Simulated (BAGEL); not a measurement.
**SiHClO (SMILES O[Si]Cl): RI-MP2/aug-cc-pVDZ (density fitting with qzvpp-jkfit)**

Aim: the energy change on altering one bond length of SiHClO at RI-MP2/aug-cc-pVDZ (density fitting with qzvpp-jkfit), from 2 runs. 

The calculation is run with BAGEL 1.2.2.

19 further runs of the same task are left out: 1 that didn't finish, 18 set aside as unsound or not needed.

## (1) The molecule

SiHClO: 4 atoms, total charge 0, spin state singlet. SMILES: `O[Si]Cl`. Geometry: relaxed at PBE0-D4/def2-TZVP.

Bond lengths: O1–Si2 1.637 Å, Si2–Cl3 2.110 Å, O1–H4 0.963 Å. Angles: O1–Si2–Cl3 101.3°, Si2–O1–H4 120.4°.

## (2) The energy at RI-MP2/aug-cc-pVDZ (density fitting with qzvpp-jkfit)

job.json

```json
{ "bagel": [

{
  "title": "molecule",
  "basis": "aug-cc-pvdz.json",
  "df_basis": "qzvpp-jkfit",
  "angstrom": true,
  "geometry": [
    { "atom": "O", "xyz": [   -0.911800,    0.450200,   -0.308700 ] },
    { "atom": "Si", "xyz": [   -0.434200,   -0.789700,    0.647000 ] },
    { "atom": "Cl", "xyz": [    1.662300,   -0.701000,    0.421400 ] },
    { "atom": "H", "xyz": [   -0.260800,    0.980400,   -0.780000 ] }
  ]
},
{
  "title": "hf"
},
{
  "title": "mp2",
  "ncore": 11
}

]}
```

The basis set aug-cc-pVDZ is read from a file made from the Basis Set Exchange's data (not shown).

Command:

```bash
$ BAGEL_NUM_THREADS=1 BAGEL job.json > job.out
```

The log of the run:

```text
* using 1 threads per process

  ===============================================================
  ===============================================================

  *** Geometry ***

  { "atom" : "O", "xyz" : [     -1.723052,      0.850755,     -0.583358 ] },
  { "atom" : "Si", "xyz" : [     -0.820519,     -1.492317,      1.222653 ] },
  { "atom" : "Cl", "xyz" : [      3.141292,     -1.324698,      0.796331 ] },
  { "atom" : "H", "xyz" : [     -0.492841,      1.852687,     -1.473986 ] },

  Number of auxiliary basis functions:      351

  Since a DF basis is specified, we compute 2- and 3-index integrals:
    o Being stored without compression. Storage requirement is 0.021 GB

  Number of basis functions:       86
  Number of electrons      :       40

    * METHOD: MOLECULE                             0.12

  *** RHF ***

  === Nuclear Repulsion ===
   131.4278282395

      * DIIS with orbital gradients will be used.

  === RHF iteration (aug-cc-pvdz.json) ===
      0       -823.69878508          0.01979784           0.04
      1       -823.85135765          0.01655694           0.04
      2       -823.96135902          0.00192332           0.04
      3       -823.96408859          0.00071260           0.04
      4       -823.96456026          0.00018472           0.04
      5       -823.96459636          0.00005231           0.04
      6       -823.96459956          0.00001538           0.04
      7       -823.96459979          0.00000494           0.04
      8       -823.96459981          0.00000200           0.04
      9       -823.96459981          0.00000051           0.04
     10       -823.96459981          0.00000026           0.04
     11       -823.96459981          0.00000010           0.04
     12       -823.96459981          0.00000003           0.04
     13       -823.96459981          0.00000001           0.04
    * SCF iteration converged.

    * Permanent dipole moment:
           (    0.119479,    -0.274211,     0.209993) a.u.

    * METHOD: HF                                   0.64

  *** RHF ***

  === Nuclear Repulsion ===
   131.4278282395

      * DIIS with orbital gradients will be used.

  === RHF iteration (aug-cc-pvdz.json) ===
      0       -823.96459981          0.00000000           0.03
    * SCF iteration converged.

    * Permanent dipole moment:
           (    0.119479,    -0.274211,     0.209993) a.u.

  === DF-MP2 calculation ===

    * freezing 11 orbitals
    * 3-index integral transformation done
    * assembly done

      MP2 correlation energy:   -0.4319422124      0.02

      MP2 total energy:       -824.3965420266

    * METHOD: MP2                                  0.09

  ===============================================================
```

It took 0.99 s on 1 thread of Arm Neoverse V1, shared host; peak memory 0.09 GiB.

## (3) The distorted shape

calc.json

```json
{ "bagel": [

{
  "title": "molecule",
  "basis": "aug-cc-pvdz.json",
  "df_basis": "qzvpp-jkfit",
  "angstrom": true,
  "geometry": [
    { "atom": "O", "xyz": [      -1.055074,       0.822154,      -0.595397 ] },
    { "atom": "Si", "xyz": [      -0.434200,      -0.789700,       0.647000 ] },
    { "atom": "Cl", "xyz": [       1.662300,      -0.701000,       0.421400 ] },
    { "atom": "H", "xyz": [      -0.404074,       1.352354,      -1.066697 ] }
  ]
},

{ "title": "hf" },

{ "title": "mp2", "ncore": 11 }

]}
```

The basis set aug-cc-pVDZ is read from a file made from the Basis Set Exchange's data (not shown).

Command:

```bash
$ BAGEL_NUM_THREADS=1 BAGEL calc.json > calc.out
```

The log of the run:

```text
* using 1 threads per process

  ===============================================================
  ===============================================================

  *** Geometry ***

  { "atom" : "O", "xyz" : [     -1.993801,      1.553646,     -1.125137 ] },
  { "atom" : "Si", "xyz" : [     -0.820519,     -1.492317,      1.222653 ] },
  { "atom" : "Cl", "xyz" : [      3.141292,     -1.324698,      0.796331 ] },
  { "atom" : "H", "xyz" : [     -0.763589,      2.555579,     -2.015765 ] },

  Number of auxiliary basis functions:      351

  Since a DF basis is specified, we compute 2- and 3-index integrals:
    o Being stored without compression. Storage requirement is 0.021 GB

  Number of basis functions:       86
  Number of electrons      :       40

    * METHOD: MOLECULE                             0.12

  *** RHF ***

  === Nuclear Repulsion ===
   119.3410850676

      * DIIS with orbital gradients will be used.

  === RHF iteration (aug-cc-pvdz.json) ===
      0       -823.52815878          0.02397032           0.04
      1       -823.50680078          0.03298007           0.04
      2       -823.89494347          0.00296127           0.04
      3       -823.90165201          0.00109237           0.04
      4       -823.90299934          0.00039059           0.04
      5       -823.90321298          0.00018217           0.04
      6       -823.90326642          0.00007039           0.04
      7       -823.90327522          0.00001763           0.04
      8       -823.90327566          0.00001017           0.04
      9       -823.90327576          0.00000399           0.04
     10       -823.90327578          0.00000127           0.04
     11       -823.90327578          0.00000051           0.04
     12       -823.90327578          0.00000018           0.04
     13       -823.90327578          0.00000006           0.04
     14       -823.90327578          0.00000002           0.04
     15       -823.90327578          0.00000001           0.04
     16       -823.90327578          0.00000001           0.04
    * SCF iteration converged.

    * Permanent dipole moment:
           (   -0.348055,     0.646446,    -0.491261) a.u.

    * METHOD: HF                                   0.78

  *** RHF ***

  === Nuclear Repulsion ===
   119.3410850676

      * DIIS with orbital gradients will be used.

  === RHF iteration (aug-cc-pvdz.json) ===
      0       -823.90327578          0.00000000           0.04
    * SCF iteration converged.

    * Permanent dipole moment:
           (   -0.348054,     0.646446,    -0.491261) a.u.

  === DF-MP2 calculation ===

    * freezing 11 orbitals
    * 3-index integral transformation done
    * assembly done

      MP2 correlation energy:   -0.4476607833      0.02

      MP2 total energy:       -824.3509365651

    * METHOD: MP2                                  0.10

  ===============================================================
```

Run time: 1.1 s. Hardware: 1 thread of Arm Neoverse V1, shared host.

## (4) Summary of results

At RI-MP2/aug-cc-pVDZ (density fitting with qzvpp-jkfit), 11 core orbitals frozen:

| quantity | value |
| --- | --- |
| first shape: total energy | -824.39654 Eh |
| first shape: correlation energy (11 core orbitals frozen) | -431.9 mEh |
| distorted shape: total energy | -824.35094 Eh |
| distorted shape: correlation energy (11 core orbitals frozen) | -447.7 mEh |
| energy change with the O1–Si2 bond stretched from 1.637 to 2.128 Å | 1.241 eV |

**Reading.** With the O1–Si2 bond stretched from 1.637 to 2.128 Å the energy rises by 1.24 eV (29 kcal/mol). The first shape isn't relaxed at this level, so the change isn't measured from a minimum.
